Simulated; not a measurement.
The gradient vanishes at this geometry of hydrogen isocyanide.

```xyz
3

C      1.1231     0.1725    -0.0132
N     -0.0661    -0.0102     0.0006
H     -1.0570    -0.1623     0.0125
```
Charge 0, spin multiplicity 1.

### Question
A frequency calculation with frozen-core MP2/6-31G, restricted follows. What does it show?

### Answer
Minimum. Harmonic wavenumbers (cm⁻¹): 514, 514, 1930, 3817. No other multiplicity that converged ends lower.
